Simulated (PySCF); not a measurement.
Static response to an electric field

Species: C4H3NO2.
Numbering: `[O:1]=[C:2]1[CH:3]=[CH:4][C:5](=[O:6])[NH:7]1` (hydrogens: H8 on C3; H9 on C4; H10 on N7)

Structure used (GFN2-xTB), in Å, numbered top down from 1:
```xyz
10
C4H3NO2 angstrom
O      2.3597    0.5196    0.0174
C      1.1845    0.2762    0.0086
C      0.0242    1.2164    0.0438
C     -1.1034    0.5117    0.0158
C     -0.7651   -0.9422   -0.0386
O     -1.4978   -1.8920   -0.0745
N      0.6177   -0.9849   -0.0390
H      0.1562    2.2812    0.0853
H     -2.1195    0.8585    0.0279
H      1.1524   -1.8398   -0.0692
```

Level: B3LYP/def2-SVPD (PySCF), static field, nuclei fixed, core orbitals frozen in the response. The polarisability tensor in these axes (au):

```
x   76.84 12.82  0.50
y   12.82 64.32  1.12
z    0.50  1.12 34.88
```

Problem. Give the principal values, the mean and the anisotropy Δα = √{½[(α1 − α2)² + (α2 − α3)² + (α1 − α3)²]}.

Solution. Principal values 34.84, 56.33 and 84.87 au; mean 58.68 au = 8.70 Å³ = 9.67 × 10⁻⁴⁰ C²·m²/J; Δα = 43.47 au (74 % of the mean).

Problem. What is the dipole moment, and where does it point?

Solution. (-0.91, 1.46, 0.06) D, 1.72 D in size, pointing from the negative to the positive side. Measured along this direction, the outermost atoms are H10 at the negative end and H9 and H8 at the positive end.

Problem. Sum over states: ᾱ = Σ f/ω², ω in Eh. What share falls to these 8 lowest TDDFT singlets (eV, f)? 3.43, 0.0000; 4.21, 0.0000; 4.53, 0.0052; 5.78, 0.3253; 7.25, 0.0000; 7.44, 0.0167; 7.47, 0.0021; 7.76, 0.0033.

Solution. They add up to 7.68 au, 13.1 % of the 58.68 au; the largest single term is 7.20 au, from the state at 5.78 eV. Terms in order: 0.00, 0.00, 0.19, 7.20, 0.00, 0.22, 0.03, 0.04 au. Higher excitations give the rest. The strengths listed sum to 0.353.

Problem. Give the eigenvalues of the traceless quadrupole moment Θ = ½Σq(3rr − r²1), origin at the centre of nuclear charge.

Solution. -18.27, 4.11, 14.15 D·Å. The values depend on the origin, since the dipole doesn't vanish. The electronic extent ⟨r²⟩ about the same centre is 632 bohr², a root-mean-square distance of 1.88 Å for the 50 electrons.

Problem. Find the Langevin capture rate constant for NO+ (29.998 u) meeting this molecule (97.016 u), k = 2.342 × 10⁻⁹ cm³/s × √(α in Å³ / reduced mass in u).

Solution. The reduced mass is 22.91 u, so k = 1.44 × 10⁻⁹ cm³/s. The formula leaves out the permanent dipole, which adds to the capture rate.

Problem. Along which axes do the principal values lie, and how far do the nuclei extend along each?

Solution. Largest value along (0.85, 0.53, 0.02), where the nuclei span 4.55 Å; middle along (-0.53, 0.85, 0.03), 4.02 Å; least along (0.00, -0.04, 1.00), 0.00 Å. The response follows the extents in order.

Isolated species at its GFN2-xTB geometry, gas phase.

Time and hardware: the TDDFT B3LYP/def2-SVPD run behind this (10 atoms in its input) took 16 s (wall time) on one thread (processor not recorded).
